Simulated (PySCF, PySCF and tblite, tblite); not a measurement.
# C6H10: conformers and averaged spectra, part 3 of 3

PySCF and tblite. Atoms count from 0.

### Step 13. Shieldings, conformer 2: KT2/pcSseg-1

The job: settings as JSON, then the geometry in Å.

```
{"job": {"xc": "KT2", "basis": "pcSseg-1", "kind": "nmr", "pop": false}, "charge": 0, "multiplicity": 1}
C      3.574552     0.392416    -0.178075
C      2.512171    -0.069989     0.120423
C      1.211344    -0.606548     0.463486
C      0.086118     0.189613    -0.205556
C     -1.288295    -0.370983     0.149850
C     -2.408614     0.420574    -0.513264
H      4.511681     0.788719    -0.432517
H      1.090503    -0.576219     1.550772
H      1.164024    -1.652799     0.145993
H      0.223207     0.163301    -1.289174
H      0.148639     1.233623     0.110352
H     -1.346522    -1.415321    -0.167342
H     -1.420245    -0.346349     1.234601
H     -3.378737     0.006427    -0.248169
H     -2.306740     0.391625    -1.596059
H     -2.380685     1.460855    -0.195953
```

Log:

```text
coarse grid: 12720 points
cycle   1  E = -238.6181166165  dE =  4.213e-01  |g| = 5.660e-01  |ddm| = 3.674e+00
cycle   2  E = -238.5566957386  dE =  6.142e-02  |g| = 7.388e-01  |ddm| = 1.434e+00
cycle   3  E = -238.7094222856  dE = -1.527e-01  |g| = 7.709e-02  |ddm| = 8.222e-01
cycle   4  E = -238.7105268343  dE = -1.105e-03  |g| = 3.994e-02  |ddm| = 1.055e-01
cycle   5  E = -238.7108228692  dE = -2.960e-04  |g| = 2.327e-02  |ddm| = 4.645e-02
cycle   6  E = -238.7109641169  dE = -1.412e-04  |g| = 3.475e-03  |ddm| = 2.018e-02
cycle   7  E = -238.7109671304  dE = -3.013e-06  |g| = 7.829e-04  |ddm| = 3.896e-03
final grid: 120968 points
cycle   8  E = -238.7146902590  dE = -1.935e-04  |g| = 1.312e-02  |ddm| = 1.024e-01
cycle   9  E = -238.7146419297  dE =  4.833e-05  |g| = 1.838e-02  |ddm| = 2.848e-02
cycle  10  E = -238.7147255274  dE = -8.360e-05  |g| = 6.115e-03  |ddm| = 1.947e-02
cycle  11  E = -238.7147354386  dE = -9.911e-06  |g| = 9.009e-04  |ddm| = 5.090e-03
cycle  12  E = -238.7147356235  dE = -1.849e-07  |g| = 2.849e-04  |ddm| = 9.458e-04
cycle  13  E = -238.7147356458  dE = -2.231e-08  |g| = 3.835e-05  |ddm| = 4.115e-04
cycle  14  E = -238.7147356461  dE = -3.473e-10  |g| = 1.276e-05  |ddm| = 5.646e-05
converged SCF energy = -238.7147356461

GIAO shielding tensors (ppm)
atom      isotropic    diamagn.    paramagn.     s11        s22        s33       span
  0 C      120.336     257.071    -136.735     52.459     55.189    253.360    200.901
  1 C      104.600     254.053    -149.452      5.499     14.098    294.203    288.704
  2 C      161.692     253.082     -91.389    145.306    160.593    179.177     33.871
  3 C      145.828     251.426    -105.598    123.608    142.786    171.091     47.483
  4 C      155.661     249.073     -93.412    143.170    153.697    170.115     26.945
  5 C      168.293     246.223     -77.930    156.486    161.356    187.036     30.550
  6 H       30.194      34.990      -4.796     24.979     25.014     40.588     15.608
  7 H       29.252      28.962       0.290     24.118     29.731     33.906      9.788
  8 H       29.254      28.758       0.496     24.118     29.737     33.906      9.788
  9 H       30.048      33.202      -3.153     26.110     30.928     33.108      6.998
 10 H       30.050      33.291      -3.242     26.111     30.931     33.108      6.997
 11 H       30.305      31.656      -1.351     25.717     30.372     34.827      9.109
 12 H       30.307      31.765      -1.458     25.715     30.378     34.827      9.112
 13 H       30.312      27.244       3.068     25.839     27.651     37.445     11.606
 14 H       30.654      29.534       1.119     26.770     28.943     36.248      9.477
 15 H       30.655      29.627       1.028     26.772     28.944     36.249      9.477
```

Run time: 18 s. Hardware: 1 thread of Arm Neoverse V2, shared host; peak memory 0.75 GiB.

Key values: HOMO -6.40 eV, LUMO 0.24 eV; dipole 0.94 D.

### Step 14. Single-point energy, conformer 2: BLYP/6-311G**

Changed since step 13:

```diff
@@ -1,2 +1,2 @@
-{"job": {"xc": "KT2", "basis": "pcSseg-1", "kind": "nmr", "pop": false}, "charge": 0, "multiplicity": 1}
+{"job": {"xc": "BLYP", "basis": "6-311G**", "kind": "sp"}, "charge": 0, "multiplicity": 1}
 C      3.574552     0.392416    -0.178075
```

Log:

```text
coarse grid: 12720 points
cycle   1  E = -234.3937410455  dE =  3.882e-01  |g| = 6.833e-01  |ddm| = 3.361e+00
cycle   2  E = -234.2638202453  dE =  1.299e-01  |g| = 9.694e-01  |ddm| = 1.382e+00
cycle   3  E = -234.5210930379  dE = -2.573e-01  |g| = 9.758e-02  |ddm| = 8.846e-01
cycle   4  E = -234.5227873952  dE = -1.694e-03  |g| = 5.499e-02  |ddm| = 1.190e-01
cycle   5  E = -234.5232161128  dE = -4.287e-04  |g| = 3.758e-02  |ddm| = 5.119e-02
cycle   6  E = -234.5235615772  dE = -3.455e-04  |g| = 6.609e-03  |ddm| = 2.586e-02
cycle   7  E = -234.5235721462  dE = -1.057e-05  |g| = 1.240e-03  |ddm| = 5.627e-03
cycle   8  E = -234.5235725032  dE = -3.569e-07  |g| = 3.353e-04  |ddm| = 1.188e-03
final grid: 120968 points
cycle   9  E = -234.5217741534  dE = -3.936e-05  |g| = 1.011e-02  |ddm| = 4.582e-02
cycle  10  E = -234.5217416162  dE =  3.254e-05  |g| = 1.493e-02  |ddm| = 1.846e-02
cycle  11  E = -234.5217990021  dE = -5.739e-05  |g| = 2.115e-03  |ddm| = 1.178e-02
cycle  12  E = -234.5217999566  dE = -9.546e-07  |g| = 9.614e-04  |ddm| = 1.830e-03
cycle  13  E = -234.5218001734  dE = -2.167e-07  |g| = 2.191e-04  |ddm| = 6.997e-04
cycle  14  E = -234.5218001856  dE = -1.224e-08  |g| = 3.016e-05  |ddm| = 1.851e-04
cycle  15  E = -234.5218001858  dE = -1.830e-10  |g| = 1.232e-05  |ddm| = 2.832e-05
converged SCF energy = -234.5218001858
```

Run time: 15 s. Hardware: 1 thread of Arm Neoverse V2, shared host; peak memory 0.58 GiB.

Key values: HOMO -6.13 eV, LUMO 0.41 eV; dipole 0.90 D.

### Step 15. Shieldings, conformer 3: KT2/pcSseg-1

The job: settings as JSON, then the geometry in Å.

```
{"job": {"xc": "KT2", "basis": "pcSseg-1", "kind": "nmr", "pop": false}, "charge": 0, "multiplicity": 1}
C      3.436028     0.388506    -0.426192
C      2.240635     0.411196    -0.472072
C      0.792744     0.418330    -0.509337
C      0.212349    -0.657007     0.415984
C     -1.308668    -0.768184     0.315147
C     -2.035580     0.476066     0.813233
H      4.484239     0.377767    -0.394306
H      0.464006     0.237090    -1.537450
H      0.442176     1.408138    -0.206019
H      0.494487    -0.432703     1.447341
H      0.657452    -1.620235     0.154327
H     -1.590037    -0.962646    -0.722928
H     -1.631172    -1.626915     0.909157
H     -1.832690     1.332807     0.175322
H     -1.723275     0.718552     1.827054
H     -3.110290     0.308182     0.817382
```

Log:

```text
coarse grid: 12720 points
cycle   1  E = -238.6188641164  dE =  4.230e-01  |g| = 5.660e-01  |ddm| = 3.675e+00
cycle   2  E = -238.5559525737  dE =  6.291e-02  |g| = 7.431e-01  |ddm| = 1.438e+00
cycle   3  E = -238.7097261942  dE = -1.538e-01  |g| = 8.442e-02  |ddm| = 8.308e-01
cycle   4  E = -238.7108912104  dE = -1.165e-03  |g| = 4.946e-02  |ddm| = 1.143e-01
cycle   5  E = -238.7114324908  dE = -5.413e-04  |g| = 2.243e-02  |ddm| = 5.210e-02
cycle   6  E = -238.7115616176  dE = -1.291e-04  |g| = 3.585e-03  |ddm| = 2.110e-02
cycle   7  E = -238.7115649434  dE = -3.326e-06  |g| = 7.922e-04  |ddm| = 4.343e-03
final grid: 120968 points
cycle   8  E = -238.7141236582  dE = -1.986e-04  |g| = 1.329e-02  |ddm| = 1.068e-01
cycle   9  E = -238.7140735302  dE =  5.013e-05  |g| = 1.874e-02  |ddm| = 2.927e-02
cycle  10  E = -238.7141614632  dE = -8.793e-05  |g| = 5.697e-03  |ddm| = 1.966e-02
cycle  11  E = -238.7141700338  dE = -8.571e-06  |g| = 9.837e-04  |ddm| = 4.870e-03
cycle  12  E = -238.7141702538  dE = -2.201e-07  |g| = 2.882e-04  |ddm| = 9.966e-04
cycle  13  E = -238.7141702768  dE = -2.299e-08  |g| = 3.883e-05  |ddm| = 4.309e-04
cycle  14  E = -238.7141702772  dE = -3.595e-10  |g| = 1.284e-05  |ddm| = 5.416e-05
converged SCF energy = -238.7141702772

GIAO shielding tensors (ppm)
atom      isotropic    diamagn.    paramagn.     s11        s22        s33       span
  0 C      120.011     256.950    -136.940     52.172     54.101    253.759    201.587
  1 C      104.386     253.450    -149.064      5.070     13.705    294.382    289.313
  2 C      164.582     254.085     -89.502    147.087    168.955    177.705     30.618
  3 C      147.834     249.831    -101.998    133.675    144.275    165.551     31.876
  4 C      157.271     248.081     -90.810    149.985    153.755    168.074     18.089
  5 C      170.559     248.024     -77.464    154.670    171.157    185.851     31.181
  6 H       30.198      34.855      -4.658     24.960     24.977     40.656     15.697
  7 H       29.605      29.449       0.156     24.161     30.122     34.533     10.372
  8 H       28.924      30.062      -1.138     22.954     30.492     33.325     10.371
  9 H       30.107      32.173      -2.066     26.392     30.034     33.894      7.502
 10 H       29.634      31.558      -1.925     24.886     29.745     34.270      9.384
 11 H       30.340      31.120      -0.780     26.228     29.382     35.409      9.182
 12 H       29.852      29.863      -0.012     24.605     28.802     36.148     11.543
 13 H       30.594      30.578       0.016     25.941     30.384     35.458      9.517
 14 H       31.010      29.927       1.083     27.274     29.018     36.739      9.464
 15 H       30.420      27.684       2.735     26.034     27.744     37.481     11.447
```

It took 18 s on 1 thread of Arm Neoverse V2, shared host; peak memory 0.77 GiB.

Key values: HOMO -6.39 eV, LUMO 0.25 eV; dipole 0.96 D.

### Step 16. Single-point energy, conformer 3: BLYP/6-311G**

Changed since step 15:

```diff
@@ -1,2 +1,2 @@
-{"job": {"xc": "KT2", "basis": "pcSseg-1", "kind": "nmr", "pop": false}, "charge": 0, "multiplicity": 1}
+{"job": {"xc": "BLYP", "basis": "6-311G**", "kind": "sp"}, "charge": 0, "multiplicity": 1}
 C      3.436028     0.388506    -0.426192
```

Log:

```text
coarse grid: 12720 points
cycle   1  E = -234.3941150055  dE =  3.896e-01  |g| = 6.838e-01  |ddm| = 3.359e+00
cycle   2  E = -234.2613057238  dE =  1.328e-01  |g| = 9.764e-01  |ddm| = 1.396e+00
cycle   3  E = -234.5209562667  dE = -2.597e-01  |g| = 1.062e-01  |ddm| = 9.089e-01
cycle   4  E = -234.5227177660  dE = -1.761e-03  |g| = 6.674e-02  |ddm| = 1.324e-01
cycle   5  E = -234.5234064076  dE = -6.886e-04  |g| = 4.317e-02  |ddm| = 5.960e-02
cycle   6  E = -234.5238624955  dE = -4.561e-04  |g| = 6.283e-03  |ddm| = 2.998e-02
cycle   7  E = -234.5238722106  dE = -9.715e-06  |g| = 1.249e-03  |ddm| = 5.855e-03
final grid: 120968 points
cycle   8  E = -234.5203028633  dE = -4.358e-05  |g| = 9.989e-03  |ddm| = 6.357e-02
cycle   9  E = -234.5202710601  dE =  3.180e-05  |g| = 1.485e-02  |ddm| = 1.759e-02
cycle  10  E = -234.5203270354  dE = -5.598e-05  |g| = 1.715e-03  |ddm| = 1.130e-02
cycle  11  E = -234.5203275917  dE = -5.563e-07  |g| = 9.504e-04  |ddm| = 1.665e-03
cycle  12  E = -234.5203278049  dE = -2.132e-07  |g| = 2.136e-04  |ddm| = 6.731e-04
cycle  13  E = -234.5203278166  dE = -1.162e-08  |g| = 3.348e-05  |ddm| = 1.914e-04
cycle  14  E = -234.5203278168  dE = -2.327e-10  |g| = 1.394e-05  |ddm| = 3.399e-05
converged SCF energy = -234.5203278168
```

It took 14 s on 1 thread of Arm Neoverse V2, shared host; peak memory 0.58 GiB.

This run: HOMO -6.13 eV, LUMO 0.43 eV; dipole 0.92 D.

### Step 17. Shieldings, conformer 4: KT2/pcSseg-1

The job: settings as JSON, then the geometry in Å.

```
{"job": {"xc": "KT2", "basis": "pcSseg-1", "kind": "nmr", "pop": false}, "charge": 0, "multiplicity": 1}
C      2.720113     1.008419    -0.205913
C      1.922379     0.136162    -0.391934
C      0.944882    -0.912736    -0.598340
C     -0.095286    -0.952042     0.528167
C     -0.889227     0.347217     0.664168
C     -1.801232     0.621572    -0.526314
H      3.424666     1.769819    -0.051122
H      1.466742    -1.873744    -0.642831
H      0.452131    -0.753804    -1.560948
H      0.419355    -1.149507     1.471791
H     -0.783225    -1.780364     0.340367
H     -1.498018     0.286275     1.569631
H     -0.191437     1.178360     0.786605
H     -1.222750     0.806252    -1.427999
H     -2.412986     1.500525    -0.336226
H     -2.463705    -0.223460    -0.705146
```

Log:

```text
coarse grid: 12720 points
cycle   1  E = -238.6189045598  dE =  4.246e-01  |g| = 5.679e-01  |ddm| = 3.596e+00
cycle   2  E = -238.5479372295  dE =  7.097e-02  |g| = 7.645e-01  |ddm| = 1.428e+00
cycle   3  E = -238.7096452405  dE = -1.617e-01  |g| = 1.002e-01  |ddm| = 8.648e-01
cycle   4  E = -238.7109491025  dE = -1.304e-03  |g| = 6.720e-02  |ddm| = 1.325e-01
cycle   5  E = -238.7120839533  dE = -1.135e-03  |g| = 1.814e-02  |ddm| = 5.906e-02
cycle   6  E = -238.7121675907  dE = -8.364e-05  |g| = 4.070e-03  |ddm| = 1.993e-02
cycle   7  E = -238.7121720548  dE = -4.464e-06  |g| = 7.060e-04  |ddm| = 5.191e-03
final grid: 120968 points
cycle   8  E = -238.7151655877  dE = -1.976e-04  |g| = 1.364e-02  |ddm| = 9.790e-02
cycle   9  E = -238.7151022795  dE =  6.331e-05  |g| = 2.030e-02  |ddm| = 3.042e-02
cycle  10  E = -238.7152029306  dE = -1.007e-04  |g| = 6.525e-03  |ddm| = 2.143e-02
cycle  11  E = -238.7152140739  dE = -1.114e-05  |g| = 9.986e-04  |ddm| = 5.309e-03
cycle  12  E = -238.7152143120  dE = -2.381e-07  |g| = 2.657e-04  |ddm| = 1.048e-03
cycle  13  E = -238.7152143313  dE = -1.922e-08  |g| = 5.519e-05  |ddm| = 4.110e-04
cycle  14  E = -238.7152143321  dE = -8.025e-10  |g| = 1.213e-05  |ddm| = 8.369e-05
converged SCF energy = -238.7152143321

GIAO shielding tensors (ppm)
atom      isotropic    diamagn.    paramagn.     s11        s22        s33       span
  0 C      118.552     257.057    -138.505     46.777     52.806    256.074    209.297
  1 C      105.873     260.701    -154.828      8.349     17.073    292.197    283.848
  2 C      166.847     251.839     -84.993    149.301    167.373    183.866     34.565
  3 C      150.978     249.681     -98.703    142.443    151.377    159.115     16.672
  4 C      161.872     248.703     -86.830    153.510    162.360    169.747     16.236
  5 C      171.922     248.565     -76.643    154.604    173.716    187.447     32.843
  6 H       30.182      35.179      -4.997     24.636     24.998     40.911     16.275
  7 H       29.047      26.732       2.315     23.237     28.108     35.795     12.558
  8 H       28.971      30.301      -1.330     25.012     28.109     33.793      8.781
  9 H       29.761      31.198      -1.437     25.180     28.413     35.689     10.510
 10 H       30.342      31.618      -1.275     26.164     28.889     35.974      9.811
 11 H       30.107      30.691      -0.584     24.686     28.946     36.687     12.000
 12 H       29.440      32.223      -2.782     25.184     29.130     34.006      8.822
 13 H       30.422      31.355      -0.934     25.616     30.341     35.307      9.691
 14 H       30.429      28.879       1.550     26.055     27.711     37.521     11.466
 15 H       31.190      30.068       1.122     27.243     28.833     37.493     10.250
```

Run time: 19 s. Hardware: 1 thread of Arm Neoverse V2, shared host; peak memory 0.77 GiB.

This run: HOMO -6.45 eV, LUMO 0.12 eV; dipole 0.70 D.

### Step 18. Single-point energy, conformer 4: BLYP/6-311G**

Changed since step 17:

```diff
@@ -1,2 +1,2 @@
-{"job": {"xc": "KT2", "basis": "pcSseg-1", "kind": "nmr", "pop": false}, "charge": 0, "multiplicity": 1}
+{"job": {"xc": "BLYP", "basis": "6-311G**", "kind": "sp"}, "charge": 0, "multiplicity": 1}
 C      2.720113     1.008419    -0.205913
```

Log:

```text
coarse grid: 12720 points
cycle   1  E = -234.3926299350  dE =  3.912e-01  |g| = 6.862e-01  |ddm| = 3.272e+00
cycle   2  E = -234.2479975257  dE =  1.446e-01  |g| = 1.001e+00  |ddm| = 1.438e+00
cycle   3  E = -234.5195419164  dE = -2.715e-01  |g| = 1.202e-01  |ddm| = 9.748e-01
cycle   4  E = -234.5209080809  dE = -1.366e-03  |g| = 9.466e-02  |ddm| = 1.547e-01
cycle   5  E = -234.5227997719  dE = -1.892e-03  |g| = 3.835e-02  |ddm| = 7.210e-02
cycle   6  E = -234.5231604278  dE = -3.607e-04  |g| = 6.769e-03  |ddm| = 2.952e-02
cycle   7  E = -234.5231721296  dE = -1.170e-05  |g| = 1.146e-03  |ddm| = 7.128e-03
cycle   8  E = -234.5231724490  dE = -3.194e-07  |g| = 3.712e-04  |ddm| = 1.201e-03
final grid: 120968 points
cycle   9  E = -234.5200464884  dE = -4.795e-05  |g| = 1.001e-02  |ddm| = 6.732e-02
cycle  10  E = -234.5200125618  dE =  3.393e-05  |g| = 1.510e-02  |ddm| = 1.866e-02
cycle  11  E = -234.5200701044  dE = -5.754e-05  |g| = 2.546e-03  |ddm| = 1.258e-02
cycle  12  E = -234.5200714683  dE = -1.364e-06  |g| = 1.091e-03  |ddm| = 2.193e-03
cycle  13  E = -234.5200717563  dE = -2.879e-07  |g| = 1.949e-04  |ddm| = 7.966e-04
cycle  14  E = -234.5200717659  dE = -9.593e-09  |g| = 4.022e-05  |ddm| = 1.908e-04
cycle  15  E = -234.5200717662  dE = -3.898e-10  |g| = 1.091e-05  |ddm| = 4.278e-05
converged SCF energy = -234.5200717662
```

Run time: 16 s. Hardware: 1 thread of Arm Neoverse V2, shared host; peak memory 0.58 GiB.

Key values: HOMO -6.19 eV, LUMO 0.31 eV; dipole 0.66 D.

### Step 19. The ensemble: properties at KT2/pcSseg-1

The job: settings as JSON, then the geometry in Å.

```
{"job": {"study": "conf", "smiles": "C#CCCCC", "search": {"seed": 3491, "n_embed": 90, "ff_keep": 18, "window": 3.0, "nmax": 10, "temps": [150, 200, 250, 298.15, 400], "t_ref": 298.15, "order": 0.002}, "level": {"nmr": {"xc": "KT2", "basis": "pcSseg-1"}, "sp": {"xc": "BLYP", "basis": "6-311G**"}, "change": "KT2/pcSseg-1; energies BLYP/6-311G**", "top": 4}, "kind": "conf"}, "charge": 0, "multiplicity": 1}
C      2.956490    -0.203940     0.726986
C      2.109882     0.433084     0.171063
C      1.072754     1.180295    -0.510969
C     -0.158624     0.311272    -0.790360
C     -0.840747    -0.146404     0.496151
C     -2.052105    -1.024401     0.208811
H      3.703455    -0.753772     1.216655
H      1.477981     1.559992    -1.453859
H      0.787967     2.037120     0.107363
H      0.144295    -0.563997    -1.369917
H     -0.866665     0.885565    -1.393140
H     -0.120879    -0.700477     1.102532
H     -1.154389     0.728946     1.070739
H     -2.531306    -1.332612     1.135088
H     -1.754038    -1.917214    -0.336768
H     -2.781669    -0.484512    -0.391787
```

Log:

```text
conformer  sym    E(xTB)   E(DFT)   G(298.15 K)  weight  dipole/D
    1     C1      0.000    0.000    0.000   0.4258    0.676
    2     Cs      0.071    0.198    0.486   0.1875    0.897
    3     C1      0.605    0.677    0.696   0.1315    0.917
    4     C1      0.529    0.182    0.304   0.2551    0.659

mean shielding (ppm) by class
class atoms           150 K      200 K      250 K   298.15 K      400 K
  0 C  0            119.056    119.102    119.136    119.161    119.198
  1 C  1            104.685    104.723    104.742    104.752    104.761
  2 C  2             163.27    163.437    163.541    163.609      163.7
  3 C  3            148.564    148.574    148.572    148.567    148.557
  4 C  4            158.131    158.201    158.231    158.245    158.255
  5 C  5            169.295    169.433     169.52    169.578    169.657
  6 H  6             30.169     30.171     30.172     30.174     30.175
  7 H  7,8           29.101     29.107     29.112     29.115     29.121
  8 H  9,10          30.131     30.115     30.104     30.097     30.086
  9 H  11,12         29.993     29.995     29.997     29.999     30.002
 10 H  13,14,15      30.584      30.59     30.595     30.598     30.602
```

Run time: 2.2 min. Hardware: 1 thread of Arm Neoverse V2, shared host. This counts the runs that the step sums up.

Against the first level, at 298 K (shifts, ppm; largest changes first):

```tsv
atoms	CAM-B3LYP/pcSseg-1 in chloroform	KT2/pcSseg-1	change
C1	93.6	80.8	-12.8
C0	76.0	66.4	-9.6
C2	20.1	22.0	+1.9
C4	26.9	27.4	+0.5
C3	36.6	37.0	+0.5
H7, H8	2.31	2.51	+0.19
H6	1.60	1.45	-0.15
H11, H12	1.49	1.62	+0.13
C5	16.1	16.0	-0.1
H13, H14, H15	1.05	1.03	-0.02
```

Weights: from CAM-B3LYP/pcSseg-1 in chloroform energies 1: 38 %, 2: 27 %, 3: 16 %, 4: 18 %, 5: 1 %; from BLYP/6-311G** energies 1: 43 %, 2: 19 %, 3: 13 %, 4: 26 % (with a dispersion term where the level has one and the same thermal terms, so they don't follow from the SCF energies alone). Times: 89 s and 2.2 min.

### Step 20. Summary of results

This closing draws on all 3 parts.

```
                                              quantity                                                value
                                            conformers  5; the first in weight is no. 1 (C1), 38 % at 298 K
                               root-mean-square dipole                                               0.99 D
averaged ¹³C shifts (CAM-B3LYP/pcSseg-1 in chloroform)               93.6, 76.0, 36.6, 26.9, 20.1, 16.1 ppm
 averaged ¹H shifts (CAM-B3LYP/pcSseg-1 in chloroform)                     2.31, 1.60, 1.51, 1.49, 1.05 ppm
```

In words: Conformer 1 leads with 38 % at 298 K, and its share goes from 44 % at 150 K to 35 % at 400 K. It is not the lowest in DFT energy (no. 2 is): its mirror image counts too, which doubles its weight. Among conformers over 5 %, C4 differs by 6.1 ppm, while the average moves by 0.5 ppm from 150 to 400 K. Against 2 measured ¹³C shifts the average misses by 10.3 ppm, the leading conformer alone by 10.7 ppm. Vibration is missing from the shifts, so part of that gap is not the functional's. 
